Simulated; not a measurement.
fcc Au was calculated with PBE (PAW).

Run with plane-wave cutoff 500 eV, 8×18×1 k mesh (along the axes of the cell as run), Fermi–Dirac smearing 0.1 eV, scalar-relativistic PAW data made under PBE.

### Question
What does this level give for the surface energy of the (211) face and work function of the (211) face?

### Answer

* **surface energy of the (211) face**: 0.83 J/m²
* **work function of the (211) face**: 5.08 eV

The slab of 24 atoms is relaxed and unreconstructed.

Spin–orbit coupling is not included; it can shift volumes and moduli of such heavy elements.

The computed numbers hold no vibrational or temperature effects.
